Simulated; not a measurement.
Eight cases of bond dissociation energy with Al to Br (electronic energies, kcal/mol), geometries: B3LYP-D3(BJ)/def2-TZVP. Functionals by the program in def2-TZVPD; columns hold the difference against the high level (AFQMC by cisd_afqmc): A = CCSD(T)/CBS(cc-pV(T+d)Z,cc-pV(Q+d)Z) + [CCSDT(Q) - CCSD(T)]/cc-pV(D+d)Z + core + X2C; B = CCSD(T)/CBS(cc-pVTZ,cc-pVQZ) + [CCSDT(Q) - CCSD(T)]/cc-pVTZ; C = CCSD(T)/CBS(def2-TZVPP,def2-QZVPP) + [CCSDT(Q) - CCSD(T)]/def2-SVP. The cases were drawn at random from those of this class that have a high level and all functionals, leaving out states under which another spin lies or may lie. Left out are anions, K, Ca, elements past Kr, ionisation of Li, Na and Mg, pi-pi* triplets of linear molecules and other triplets made from a closed-shell parent. Runs that doubt their state, and full CI more than 15 mEh from coupled cluster, are set aside; a case stays where another high level and all functionals remain. AFQMC serves as high level only in triple zeta or larger, with a steady walk, a bar under 0.8 kcal/mol and agreement with other high levels or trials where they ran; where none ran, an unstable determinant or (outside 3d species) a high T1 diagnostic also bars it, so strongly correlated cases are thinned. No case was kept or dropped by the size of a functional's miss. Each difference is the functional minus the high level; affinities count positive where energy is released, gaps as the second state minus the first. UHF or UKS for unpaired electrons; spin-orbit terms are left out. Cores are frozen in correlated methods (noble-gas shells, and filled d and f shells in the p block). Rows without X2C or -DK are non-relativistic. CBS(X,Y): correlation extrapolated as X^-3, Hartree-Fock from the larger set. A bracket is a step between two methods taken in the basis named. The functionals are non-relativistic, so their misses hold any scalar relativity. 'core' is core correlation in cc-pwCVTZ (1s frozen past Ne), 'X2C' scalar relativity in cc-pVTZ-DK, both at CCSD(T). For partners of very few electrons the exact lower level stands in for a higher one. Spin-orbit terms, left out, reach several kcal/mol for Br and I, and more for heavier atoms. The UHF reference of C2H3 ([CH]=C, doublet) is spin-contaminated (<S^2> up to 0.19 over the pure value in the sets run).

| case | level | value |
|---|---|---|
| CH6Ge (methylgermane, SMILES [CH3][GeH3]) → CH5Ge (SMILES [CH3][GeH2], doublet) + H (doublet) | B | 89.8 |
| CH5ClOSi (chlorosilylmethanol, SMILES C([SiH2]Cl)O) → CH5OSi (SMILES OC[SiH2], doublet) + Cl (doublet) | A | 114.2 |
| CH6SSi (methylsulfanylsilane, SMILES CS[SiH3]) → CH5SSi (SMILES [SiH3]S[CH2], doublet) + H (doublet) | A | 103.2 |
| SiH2Br2 (SMILES Br[SiH2]Br) → SiH2Br (SMILES [SiH2]Br, doublet) + Br (doublet) | C | 97.8 |
| BN2H4Cl (SMILES NB(N)Cl) → BNH2Cl (SMILES N[B]Cl, doublet) + NH2 (SMILES [NH2], doublet) | A | 134.0 |
| BP2H5 (SMILES PBP) → BP2H4 (SMILES [PH]BP, doublet) + H (doublet) | A | 87.2 |
| C2H6Si (ethenylsilane, SMILES C=C[SiH3]) → SiH3 (SMILES [SiH3], doublet) + C2H3 (SMILES C=[CH], doublet) | A | 100.7 |
| H4BPO2 (SMILES OB(O)P) → H3BPO (SMILES O[B]P, doublet) + HO (SMILES [OH], doublet) | A | 147.0 |

Question: Predict the difference of PBE, CAM-B3LYP, r2SCAN for each case and sum up.

Answer: 
```csv
case,PBE,CAM-B3LYP,r2SCAN
"CH6Ge (methylgermane, SMILES [CH3][GeH3]) → CH5Ge (SMILES [CH3][GeH2], doublet) + H (doublet)",-4.2,-0.2,-2.9
"CH5ClOSi (chlorosilylmethanol, SMILES C([SiH2]Cl)O) → CH5OSi (SMILES OC[SiH2], doublet) + Cl (doublet)",-3.9,-6.1,-3.7
"CH6SSi (methylsulfanylsilane, SMILES CS[SiH3]) → CH5SSi (SMILES [SiH3]S[CH2], doublet) + H (doublet)",-5.4,-2.5,-5.8
"SiH2Br2 (SMILES Br[SiH2]Br) → SiH2Br (SMILES [SiH2]Br, doublet) + Br (doublet)",-3.9,-6.4,-3.1
"BN2H4Cl (SMILES NB(N)Cl) → BNH2Cl (SMILES N[B]Cl, doublet) + NH2 (SMILES [NH2], doublet)",-5.3,-3.4,-8.7
"BP2H5 (SMILES PBP) → BP2H4 (SMILES [PH]BP, doublet) + H (doublet)",-4.9,-1.5,-3.9
"C2H6Si (ethenylsilane, SMILES C=C[SiH3]) → SiH3 (SMILES [SiH3], doublet) + C2H3 (SMILES C=[CH], doublet)",-6.2,-4.9,-8.6
"H4BPO2 (SMILES OB(O)P) → H3BPO (SMILES O[B]P, doublet) + HO (SMILES [OH], doublet)",-4.9,-4.3,-8.0
```
PBE: mean -4.8, mean absolute 4.8, median absolute 4.9, largest -6.2; CAM-B3LYP: mean -3.7, mean absolute 3.7, median absolute 3.9, largest -6.4; r2SCAN: mean -5.6, mean absolute 5.6, median absolute 4.9, largest -8.7 kcal/mol. PBE lies above in 0 and below in 8 of the eight.
